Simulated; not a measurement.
Input for the program: U-wB97X-V/cc-pVTZ on HF, a point of a bond scan (R = 1.618 Å).

Input:
```yaml
crystal:
  periodic: [false, false, false]
  atoms:
    - {symbol: F, position_ang: [-0.00000000, -0.00000000, -0.09245145]}
    - {symbol: H, position_ang: [0.00000000, 0.00000000, 1.52544893]}
basis:
  gaussian:
    orbitals: cc-pVTZ
hamiltonian:
  xc: {name: wB97X-V}
magnetization: {spin_polarized: true, initial_magnetization: 0}
```

The log:

```
WARN dft: RAYON_NUM_THREADS=1 ignored (pool sized by the plan → 1); use --threads N
Functional definition: wB97X-V
integrals: 0.01 GiB planned
206 factors; their error is unknown
integrals: 0.04 GiB planned
48 factors; integrals over basis functions are off by at most 3.0e-5 eV
mean field: 0.12 GiB planned
mean field evaluation 1: about -2725.7169 eV, gradient 2.8e1 eV
mean field evaluation 2: about -2720.8687 eV, gradient 5.2e1 eV
mean field evaluation 4: about -2729.1486 eV, gradient 1.6e0 eV
mean field evaluation 8: about -2729.1556 eV, gradient 1.1e-2 eV
mean field evaluation 16: about -2729.1509 eV, gradient 6.7e-6 eV
mean field evaluation 32: about -2728.8963 eV, gradient 3.0e0 eV
mean field -2729.15447931 eV, -100.2945772273 hartree, gradient 2.2e-5 eV, S^2 0.063217; 3 other end points of the search recorded, 0 dependent functions left out
reference -2729.15447877 eV, -100.2945772075 hartree; 5, 5 occupied and 39, 39 virtual orbitals, 206 factors
Total energy: -2729.15447877 eV, -100.2945772075 hartree
```

Self-consistency was reached.

Cost: roughly 1.8 core-seconds.
